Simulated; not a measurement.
Compare A (`CCC(=O)OC`) with its isomer B (`CCCC(=O)O`).

Calculated with an electronic-structure code (gas phase, PBE0-D4/def2-TZVP geometries, no zero-point term in ΔE). CCSD(T)/CBS adds triple-zeta CCSD(T) − MP2 to the extrapolated MP2 energy (def2 sets, frozen cores). DFT in def2-TZVPP. B3LYP here is the variant with VWN-RPA as its local correlation; programs differ in this. Each species was taken in one conformer, which may not be the lowest.

Task: Which isomer does CCSD(T)/CBS put lower? Give the gap. (An estimate is asked.)

Result: the program gave: B, by 40.9 kJ/mol.

Task: Give E(B) − E(A) in kJ/mol with CCSD(T)/def2-TZVPP, B3LYP, MP2/def2-TZVPP, B2PLYP, CCSD/def2-TZVPP, B3LYP-D4, PBE0-D4. (An estimate is asked.)

Result: Computed: CCSD(T)/def2-TZVPP -39.6, B3LYP -32.1, MP2/def2-TZVPP -44.3, B2PLYP -35.8, CCSD/def2-TZVPP -39.5, B3LYP-D4 -34.6, PBE0-D4 -40.3. None reverses the order clearly.

Largest T1 diagnostic: 0.013.

In def2-TZVPP, CCSD(T) changes the Hartree–Fock value by −9.1 kJ/mol (the triples alone add −0.1 kJ/mol) and MP2 changes it by −13.8 kJ/mol.

Wall-clock time of a run on species here: PBE0-D4/def2-TZVP vibrational analysis, 2.1 min. It ran on one NVIDIA H100 GPU, with 2 threads (processor not recorded). Shared GPU; development build.
